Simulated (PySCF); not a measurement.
Gas-phase reaction: 4 C₃H₄ (allene) → 4 C₂H₂ (acetylene) + C₄H₈ (1-butene)

Method: PySCF energies plus ideal-gas RRHO corrections (1 bar). 'Table' is the NASA 1993 thermochemical table (part measured, part estimated). † marks an energy on the PBE0/def2-TZVP geometry and frequencies; other levels use their own. MP2 and CCSD(T) freeze the core. 6-31G* has spherical d functions here. All species are closed-shell singlets. B3LYP is the form with VWN-RPA correlation. MP2 isn't extrapolated to the basis-set limit. CCSD(T) isn't extrapolated to the basis-set limit.

```json
[
 {"level": "table", "ΔH°(298 K), kJ": "148.6"},
 {"level": "B3LYP/6-31G*", "ΔH°(298 K), kJ": "[?]"},
 {"level": "B3LYP/def2-TZVP†", "ΔH°(298 K), kJ": "232.6"},
 {"level": "BLYP/def2-TZVP†", "ΔH°(298 K), kJ": "[?]"},
 {"level": "CCSD(T)/def2-SVP†", "ΔH°(298 K), kJ": "169.6"},
 {"level": "HF/6-31G*", "ΔH°(298 K), kJ": "177.1"},
 {"level": "M06-2X/def2-TZVP†", "ΔH°(298 K), kJ": "[?]"},
 {"level": "MP2/def2-SVP†", "ΔH°(298 K), kJ": "123.2"},
 {"level": "PBE0/def2-QZVP†", "ΔH°(298 K), kJ": "[?]"},
 {"level": "PBE0/def2-SVP†", "ΔH°(298 K), kJ": "278.9"},
 {"level": "PBE0/def2-TZVP", "ΔH°(298 K), kJ": "258.6"},
 {"level": "ωB97X-V/def2-TZVP†", "ΔH°(298 K), kJ": "209.1"}
]
```

What belongs in the gaps?


- B3LYP/6-31G*, ΔH°(298 K), kJ: 273.9
- BLYP/def2-TZVP†, ΔH°(298 K), kJ: 238.8
- M06-2X/def2-TZVP†, ΔH°(298 K), kJ: 194.5
- PBE0/def2-QZVP†, ΔH°(298 K), kJ: 253.4
